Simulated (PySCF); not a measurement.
Members of one family of related compounds. Computed, not measured: PySCF, TDDFT CAM-B3LYP/def2-SVPD, vertical, gas phase, core orbitals frozen in the response. Geometries: GFN2-xTB; one conformer of each isolated species. Triplets are in the Tamm–Dancoff approximation. 'Strongest' means the level of largest summed f among the lowest 8 singlets; it needn't be the same kind of state in each.

Question: Rank by computed energy of the strongest computed level, lowest first.
A. `[H]/P=C(/C)C=C`
B. `C(/F)=P\[H]`
C. `[H]/P=C(\F)N(C)C`
D. `[H]/P=C(/C)C(C)C`
E. `[H]/P=C(\F)C(C)C`
F. `[H]/P=C(\C)N(C)C`

Answer: A (4.56 eV), F (4.72 eV), C (4.88 eV), D (5.26 eV), E (5.39 eV), B (5.62 eV).

```tsv
SMILES	strongest (eV)	α (au)	first f ≥ 0.01 (nm)	gap (eV)	T1 (eV)	S1 mainly
[H]/P=C(/C)C=C	4.56	82.5	272	6.77	2.12	H→L (96%)
[H]/P=C(\C)N(C)C	4.72	88.5	263	7.34	2.69	H→L (96%)
[H]/P=C(\F)N(C)C	4.88	77.6	254	7.55	2.80	H→L (95%)
[H]/P=C(/C)C(C)C	5.26	88.3	236	7.90	2.71	H-1→L (97%)
[H]/P=C(\F)C(C)C	5.39	77.5	230	8.05	2.74	H-1→L (98%)
[H]/P=C/F	5.62	40.0	237	8.23	2.74	H-1→L (98%)
```

H and L stand for HOMO and LUMO.

Cost: 6 timed runs behind this (TDDFT CAM-B3LYP/def2-SVPD; inputs of 5 to 17 atoms) needed 7.9 to 85 s of wall time each (median 34 s), on one thread of Arm Neoverse V1 (where recorded). Some hosts were shared with other jobs.
